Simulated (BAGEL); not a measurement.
**SiH4S (Si(SH)H3): HF/STO-3G (density fitting with qzvpp-jkfit)**

What is the vertical singlet–triplet gap of SiH4S (Si(SH)H3) at HF/STO-3G (density fitting with qzvpp-jkfit)? 

The calculation is run with BAGEL 1.2.2.

## Step 1: The system as given

SiH4S has 6 atoms, charge 0, and is taken as a singlet. As SMILES, `[H][Si]([H])([H])S`. Geometry: relaxed at GFN2-xTB.

Bond lengths: Si1–S2 2.147 Å, S2–H3 1.325 Å, Si1–H4 1.452 Å, Si1–H5 1.457 Å, Si1–H6 1.458 Å. Angles: Si1–S2–H3 97.0°, S2–Si1–H4 103.2°, S2–Si1–H5 107.7°, S2–Si1–H6 107.7°, H4–Si1–H5 113.2°, H4–Si1–H6 113.1°, H5–Si1–H6 111.3°.

## Step 2: A single-point energy at HF/STO-3G (density fitting with qzvpp-jkfit)

hf.json

```json
{ "bagel": [

{
  "title": "molecule",
  "basis": "sto-3g",
  "df_basis": "qzvpp-jkfit",
  "angstrom": true,
  "geometry": [
    { "atom": "Si", "xyz": [       0.201210,      -0.014540,      -0.544580 ] },
    { "atom": "S", "xyz": [       0.253720,       0.019820,       1.601470 ] },
    { "atom": "H", "xyz": [      -1.056810,       0.059910,       1.795240 ] },
    { "atom": "H", "xyz": [       1.606010,      -0.020690,      -0.909950 ] },
    { "atom": "H", "xyz": [      -0.503230,       1.180600,      -0.990160 ] },
    { "atom": "H", "xyz": [      -0.500900,      -1.225100,      -0.952020 ] }
  ]
},

{ "title": "hf" },

{ "title": "print", "file": "orbitals.molden", "orbitals": true }

]}
```

On the command line:

```bash
$ BAGEL_NUM_THREADS=1 BAGEL hf.json > hf.out
```

Standard output:

```text
* using 1 threads per process

  ===============================================================
  ===============================================================

  *** Geometry ***

  { "atom" : "Si", "xyz" : [      0.380232,     -0.027477,     -1.029107 ] },
  { "atom" : "S", "xyz" : [      0.479461,      0.037454,      3.026340 ] },
  { "atom" : "H", "xyz" : [     -1.997081,      0.113213,      3.392512 ] },
  { "atom" : "H", "xyz" : [      3.034919,     -0.039098,     -1.719556 ] },
  { "atom" : "H", "xyz" : [     -0.950967,      2.231011,     -1.871131 ] },
  { "atom" : "H", "xyz" : [     -0.946564,     -2.315103,     -1.799057 ] },

  Number of auxiliary basis functions:      328

  Since a DF basis is specified, we compute 2- and 3-index integrals:
    o Being stored without compression. Storage requirement is 0.001 GB

  Number of basis functions:       22
  Number of electrons      :       34

    * METHOD: MOLECULE                             0.10

  *** RHF ***

  === Nuclear Repulsion ===
    89.5275041024

      * DIIS with orbital gradients will be used.

  === RHF iteration (sto-3g) ===
      0       -681.07784413          0.01194171           0.01
      1       -681.11212210          0.00179531           0.01
      2       -681.11291048          0.00038405           0.01
      3       -681.11296321          0.00004232           0.01
      4       -681.11296390          0.00000787           0.01
      5       -681.11296393          0.00000069           0.01
      6       -681.11296393          0.00000010           0.01
      7       -681.11296393          0.00000002           0.01
      8       -681.11296393          0.00000000           0.01
    * SCF iteration converged.

    * Permanent dipole moment:
           (    0.282658,    -0.000520,     0.532515) a.u.

    * METHOD: HF                                   0.17

    * METHOD: PRINT                                0.00

  ===============================================================
```

Wall time 0.42 s (1 thread of Arm Neoverse N1, shared host); peak memory 0.084 GiB.

## Step 3: The triplet at the same level

input.json

```json
{ "bagel" : [

{
  "title" : "molecule",
  "basis" : "sto-3g",
  "df_basis" : "qzvpp-jkfit",
  "angstrom" : true,
  "geometry" : [
    { "atom" : "Si", "xyz" : [    0.201210,   -0.014540,   -0.544580 ] },
    { "atom" : "S", "xyz" : [    0.253720,    0.019820,    1.601470 ] },
    { "atom" : "H", "xyz" : [   -1.056810,    0.059910,    1.795240 ] },
    { "atom" : "H", "xyz" : [    1.606010,   -0.020690,   -0.909950 ] },
    { "atom" : "H", "xyz" : [   -0.503230,    1.180600,   -0.990160 ] },
    { "atom" : "H", "xyz" : [   -0.500900,   -1.225100,   -0.952020 ] }
  ]
},
{
  "title" : "uhf",
  "nopen" : 2
},
{
  "title" : "print",
  "file" : "orbitals.molden",
  "orbitals" : true
}

]}
```

On the command line:

```bash
$ BAGEL_NUM_THREADS=1 BAGEL input.json > input.out
```

Standard output:

```text
* using 1 threads per process

  ===============================================================
  ===============================================================

  *** Geometry ***

  { "atom" : "Si", "xyz" : [      0.380232,     -0.027477,     -1.029107 ] },
  { "atom" : "S", "xyz" : [      0.479461,      0.037454,      3.026340 ] },
  { "atom" : "H", "xyz" : [     -1.997081,      0.113213,      3.392512 ] },
  { "atom" : "H", "xyz" : [      3.034919,     -0.039098,     -1.719556 ] },
  { "atom" : "H", "xyz" : [     -0.950967,      2.231011,     -1.871131 ] },
  { "atom" : "H", "xyz" : [     -0.946564,     -2.315103,     -1.799057 ] },

  Number of auxiliary basis functions:      328

  Since a DF basis is specified, we compute 2- and 3-index integrals:
    o Being stored without compression. Storage requirement is 0.001 GB

  Number of basis functions:       22
  Number of electrons      :       34

    * METHOD: MOLECULE                             0.11

  *** Open-shell HF ***

  === Nuclear Repulsion ===
    89.5275041024

      * DIIS with orbital gradients will be used.

  === UHF iteration (sto-3g) ===
      0       -680.80592837          0.01241705           0.02
      1       -680.82963001          0.00396014           0.02
      2       -680.83483535          0.00196364           0.02
      3       -680.83814301          0.00082250           0.02
      4       -680.83973161          0.00033746           0.02
      5       -680.84014799          0.00013346           0.02
      6       -680.84020936          0.00005438           0.02
      7       -680.84021596          0.00002139           0.02
      8       -680.84021715          0.00000900           0.02
      9       -680.84021751          0.00000581           0.02
     10       -680.84021773          0.00000154           0.02
     11       -680.84021774          0.00000041           0.02
     12       -680.84021774          0.00000023           0.02
     13       -680.84021774          0.00000015           0.02
     14       -680.84021774          0.00000006           0.02
     15       -680.84021774          0.00000003           0.02
     16       -680.84021774          0.00000001           0.02
    * SCF iteration converged.

    * S^2 (UHF) is 2.0102

    * Permanent dipole moment:
           (    0.298872,    -0.027360,    -1.077549) a.u.

    * METHOD: UHF                                  0.38

    * METHOD: PRINT                                0.00

  ===============================================================
```

It took 0.64 s on 1 thread of Arm Neoverse N1, shared host; peak memory 0.084 GiB.

## Step 4: What came out

At HF/STO-3G (density fitting with qzvpp-jkfit):

| quantity | value |
| --- | --- |
| singlet: total energy | -681.11296 Eh |
| singlet: dipole moment | 1.53 D |
| singlet: HOMO energy | -6.90 eV |
| singlet: LUMO energy | 11.21 eV |
| singlet: HOMO–LUMO gap | 18.11 eV |
| triplet: total energy | -680.84022 Eh |
| triplet: dipole moment | 2.84 D |
| triplet: ⟨S²⟩ | 2.010 |
| vertical energy of the triplet above the singlet | 7.422 eV |

In words: At this shape the triplet lies 7.42 eV (171 kcal/mol) above the singlet. In a minimal basis such a difference can be off by several eV, whatever the method.
